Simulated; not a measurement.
in.yaml

```yaml
crystal:
  periodic: [false, false, false]
  atoms:
    - {symbol: Fe, position_ang: [0.000000, 0.000000, 0.000000]}
    - {symbol: N, position_ang: [0.000000, 0.000000, 1.608400]}
basis:
  gaussian: {orbitals: def2-SVP}
total_charge: 1
magnetization: {spin_polarized: true, initial_magnetization: 6}
correlation: {method: ccsdt_q, electrons: outside_noble_gas}
```

```sh
$ dft run in.yaml --threads 1 --pin off --events-out ev --progress --plain --max-ram 2393MiB
```

The program prints:

```
820 factors; integrals over basis functions are off by at most 1.8e-7 eV
mean field evaluation 1: about -35813.1870 eV, gradient 3.0e1 eV
mean field evaluation 2: about -35813.4198 eV, gradient 3.0e1 eV
mean field evaluation 4: about -35816.3876 eV, gradient 5.0e0 eV
mean field evaluation 8: about -35816.5380 eV, gradient 3.3e-1 eV
mean field evaluation 16: about -35816.5406 eV, gradient 7.5e-3 eV
mean field evaluation 32: about -35816.7908 eV, gradient 1.2e-4 eV
mean field evaluation 64: about -35815.8250 eV, gradient 1.7e0 eV
mean field evaluation 96: about -35816.5995 eV, gradient 1.3e0 eV
mean field evaluation 128: about -35815.5310 eV, gradient 2.3e-2 eV
mean field evaluation 160: about -35816.4495 eV, gradient 4.1e-1 eV
...
mean field -35816.79077838 eV, -1316.2427836127 hartree, gradient 2.1e-6 eV, S^2 12.030352; 31 other end points of the search recorded, 0 dependent functions left out
determinant -35816.79077838 eV, -1316.2427836127 hartree, with singles and doubles -35823.96165152 eV, -1316.5063083401 hartree
determinant -35816.66423768 eV, -1316.2381333278 hartree, with singles and doubles -35823.72889108 eV, -1316.4977545516 hartree
determinant -35816.54058093 eV, -1316.2335890260 hartree, with singles and doubles -35824.04247069 eV, -1316.5092783896 hartree
determinant -35816.45307045 eV, -1316.2303730752 hartree, with singles and doubles -35823.51438422 eV, -1316.4898715698 hartree
determinant -35816.39231752 eV, -1316.2281404463 hartree, with singles and doubles -35822.93064757 eV, -1316.4684196437 hartree
determinant -35816.33887596 eV, -1316.2261765050 hartree, with singles and doubles -35822.70847538 eV, -1316.4602549664 hartree
determinant -35816.21558224 eV, -1316.2216455444 hartree, with singles and doubles -35822.84907827 eV, -1316.4654220272 hartree
determinant -35816.12589904 eV, -1316.2183497477 hartree, with singles and doubles -35823.85280892 eV, -1316.5023084484 hartree
determinant -35815.53106888 eV, -1316.1964901425 hartree, with singles and doubles -35821.61870215 eV, -1316.4202065390 hartree
determinant -35815.34242226 eV, -1316.1895575072 hartree, with singles and doubles -35821.12496260 eV, -1316.4020619448 hartree
determinant -35815.23903821 eV, -1316.1857582134 hartree, with singles and doubles -35821.10037569 eV, -1316.4011583928 hartree
determinant -35814.45516203 eV, -1316.1569512950 hartree, with singles and doubles -35820.71169641 eV, -1316.3868746927 hartree
determinant -35814.31729924 eV, -1316.1518849309 hartree, with singles and doubles -35820.68470869 eV, -1316.3858829121 hartree
determinant -35813.60698444 eV, -1316.1257813436 hartree, with singles and doubles -35819.31553829 eV, -1316.3355668282 hartree
determinant -35816.79077838 eV, -1316.2427836127 hartree, with singles and doubles -35824.00412279 eV, -1316.5078691304 hartree
determinant -35816.66423768 eV, -1316.2381333278 hartree, with singles and doubles -35823.83471989 eV, -1316.5016436887 hartree
determinant -35816.54058093 eV, -1316.2335890260 hartree, with singles and doubles -35824.04813475 eV, -1316.5094865400 hartree
determinant -35816.45307045 eV, -1316.2303730752 hartree, with singles and doubles -35823.79140370 eV, -1316.5000518481 hartree
determinant -35816.12589904 eV, -1316.2183497477 hartree, with singles and doubles -35823.89267905 eV, -1316.5037736484 hartree
10 core orbitals not correlated: weight in the atoms' cores, before any rotation towards them, 0.998 or more for the frozen orbitals, at most 0.001 for the correlated occupied ones
reference -35816.54058093 eV, -1316.2335890260 hartree; 9, 3 occupied and 26, 32 virtual orbitals, 820 factors
second order -6.97985001 eV of doubles, -0.00000000 eV of singles
...
cycle  15  -7.82146972 eV  change   -8.8e-5 eV  update   3.9e-5
cycle  16  -7.82147661 eV  change   -6.9e-6 eV  update   2.4e-5
cycle  17  -7.82147713 eV  change   -5.2e-7 eV  update   1.5e-5
cycle  18  -7.82147990 eV  change   -2.8e-6 eV  update   9.9e-6
cycle  19  -7.82146221 eV  change    1.8e-5 eV  update   6.0e-6
cycle  20  -7.82145818 eV  change    4.0e-6 eV  update   3.1e-6
cycle  21  -7.82145918 eV  change   -1.0e-6 eV  update   1.7e-6
cycle  22  -7.82146107 eV  change   -1.9e-6 eV  update   1.1e-6
cycle  23  -7.82146236 eV  change   -1.3e-6 eV  update   6.4e-7
cycle  24  -7.82146298 eV  change   -6.2e-7 eV  update   3.9e-7
perturbative correction -0.03327838 eV, -0.0012229579 hartree
Total energy: -35824.39532229 eV, -1316.5222454469 hartree
```

The determinant lies 0.25 eV above the lowest one of its kind in the log. The T1 diagnostic is 0.050.

Ran on 1 thread of AMD EPYC 7B13, shared host: 77 s wall, 0.28 GiB peak host memory.
